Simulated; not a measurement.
Input for the program:
Input:
```yaml
crystal:
  periodic: [false, false, false]
  atoms:
    - {symbol: O, position_ang: [0.00000000, 0.00000000, 0.00000000]}
basis:
  gaussian:
    orbitals: def2-TZVP
hamiltonian:
  xc: r2scan
total_charge: 1
magnetization: {spin_polarized: true, initial_magnetization: 1}
```

Question: What is the computed total energy (R2SCAN/def2-TZVP)?

Answer: -148.987421 Ry. This is O+ held at one net unpaired electron, not its quartet ground state.

Question: Predict the number of basis functions from R2SCAN/def2-TZVP.

Answer: 31

Question: Predict the <S^2> from R2SCAN/def2-TZVP.

Answer: 1.757, far above the value of a pure doublet: the solution is a broken-symmetry one that mixes doublet and quartet.
